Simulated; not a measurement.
Consider the atomization: `CSC(C)F` → 3 C• + F• + 7 H• + S•.

Program: an electronic-structure code. Geometries: PBE0-D4/def2-TZVP. ΔE: electronic, gas phase. CCSD(T)/CBS is the MP2 limit (def2-TZVPP, def2-QZVPP) plus CCSD(T) − MP2 in def2-TZVPP, frozen cores. This one scheme is used for every species, atoms too. Functionals use def2-TZVPP. B3LYP here is the variant with VWN-RPA as its local correlation; programs differ in this. No spin–orbit coupling; open shells (•) take unrestricted orbitals. Spin–orbit coupling would lower the free atoms: a little for C, F, S. Each species was taken in one conformer, which may not be the lowest.

```tsv
level	ΔE (kcal/mol)
r2SCAN	1076.6
B3LYP	1064.1
MP2/def2-TZVPP	1062.4
SCS-MP2/def2-TZVPP	1056.4
CCSD/def2-TZVPP	1031.8
HF/def2-QZVPP	788.1
SCS-MP2/def2-QZVPP	1073.5
CCSD/CBS(def2)	1058.3
```

Task: What does CCSD(T)/CBS give? (An estimate is asked.)

Result: Computed: +1073.8 kcal/mol. The listed levels differ from it by 2.8, -9.7, -11.4, -17.4, -42.0, -285.7, -0.3, -15.5 kcal/mol.

Largest T1 diagnostic among the species: 0.011.

The D4 term adds +8.9 kcal/mol with B3LYP and +4.6 kcal/mol with PBE0; it sums over pairs of atoms, weighted by their polarisabilities, and B3LYP, whose exchange is more repulsive, gets the larger term. In def2-TZVPP, CCSD(T) changes the Hartree–Fock value by +260.1 kcal/mol (the triples alone add +15.5 kcal/mol) and MP2 changes it by +275.3 kcal/mol; breaking electron pairs costs correlation energy, which Hartree–Fock lacks. From PBE to PBE0 (25 % exact exchange), in def2-TZVPP and without D4, ΔE moves by −17.7 kcal/mol: exact exchange takes away binding that semilocal exchange gives to molecules.

For atomizations the MP2-based limit and the directly extrapolated one differ by several kJ/mol either way, and by 10 to 25 for some Ge, Se and Sn compounds, so smaller differences from it don't rank the levels.

Wall times of runs on species here (12 atoms): PBE0-D4/def2-TZVPP single point, 2.6 s; MP2/def2-QZVPP single point, 21 s; PBE0-D4/def2-TZVP relaxation, 23 s; CCSD(T)/def2-TZVPP single point, 2.6 min. They ran on 4 threads of Arm Neoverse V2. The hosts were shared, so the times are rough. The program was a development build.
